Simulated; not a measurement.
Species: C$_{4}$H$_{8}$N (charge 0, doublet). SMILES: NC1[CH]CC1
Coordinates optimised at B3LYP-D3(BJ)/def2-TZVP:
```xyz
13

C     -1.5536     0.1847     0.2026
C     -0.5617    -0.9015     0.4754
C      0.6335    -0.0195     0.2835
C     -0.3508     1.1083    -0.1584
N      1.5926    -0.4509    -0.7363
H     -2.1346     0.5148     1.0720
H     -2.2673    -0.0037    -0.6064
H     -0.6602    -1.9509     0.7207
H      1.1252     0.2287     1.2400
H     -0.2828     2.0423     0.3981
H     -0.2677     1.3085    -1.2248
H      1.9355    -1.3807    -0.5196
H      2.3995     0.1650    -0.7441
```
Charge 0, spin multiplicity 2.

Wanted: enthalpy of formation at 298 K, in kcal/mol. Set-up: valence correlation only; dispersion terms only where a functional's name holds one; no spin-orbit coupling; non-relativistic; UHF or UKS for open shells. CBS(X,Y): correlation extrapolated as X^-3; Hartree-Fock from the larger set. The bracket is a focal-point correction in the basis named. Ab initio and DFT rows: single points at B3LYP-D3(BJ) geometries, with unscaled harmonic terms from B3LYP/6-31G* at its own minima, enthalpies of formation by atomisation with measured atoms.

| species | coefficient | E at B3LYP/STO-3G, Eh | E at wB97X-V/def2-TZVPD, Eh | H(298 K) - E, kcal/mol |
|---|---|---|---|---|
| NC1[CH]CC1 | +1 | -209.26450 | -211.91118 | 75.22 |
| C atom | -4 | -37.35240 | -37.84665 | - |
| H atom | -8 | -0.46753 | -0.50049 | - |
| N atom | -1 | -53.88620 | -54.58636 | - |

The atoms take no thermal term, since their enthalpies of formation at 0 K are used: the result is the sum of coefficient times E, plus the molecule's thermal term, plus number times (enthalpy of formation minus H(298) - H(0)) over the atoms. Measured values of the atoms (G2/97 table in ASE), kcal/mol:

```tsv
atom	number	enthalpy of formation of the gas at 0 K	H(298) - H(0) of the element's standard state
C	4	169.98	0.25
H	8	51.63	1.01
N	1	112.53	1.04
```

Coupled cluster is a level with limits of its own, used here on species with T1 under 0.025 (0.045 for open shells) and stable references: RI-MP2/CBS(cc-pVTZ,cc-pVQZ)+[CCSD(T)-MP2]/cc-pVTZ. Value to compare with, RI-MP2/CBS(cc-pVTZ,cc-pVQZ)+[CCSD(T)-MP2]/cc-pVTZ: 62.8 kcal/mol. 1 Eh = 627.5095 kcal/mol.

**Question.** Work the quantity out at each level, and compare with RI-MP2/CBS(cc-pVTZ,cc-pVQZ)+[CCSD(T)-MP2]/cc-pVTZ.

**Answer.** 
- B3LYP/STO-3G: the sum of coefficient times E is -2.22846 Eh, or -1398.38 kcal/mol; the thermal terms add 75.22; the atoms' measured terms add 1195.37. Result: -127.8 kcal/mol. Its difference against RI-MP2/CBS(cc-pVTZ,cc-pVQZ)+[CCSD(T)-MP2]/cc-pVTZ is -190.6 kcal/mol.
- wB97X-V/def2-TZVPD: the sum of coefficient times E is -1.93430 Eh, or -1213.79 kcal/mol; the thermal terms add 75.22; the atoms' measured terms add 1195.37. Result: 56.8 kcal/mol. Its difference against RI-MP2/CBS(cc-pVTZ,cc-pVQZ)+[CCSD(T)-MP2]/cc-pVTZ is -6.0 kcal/mol.
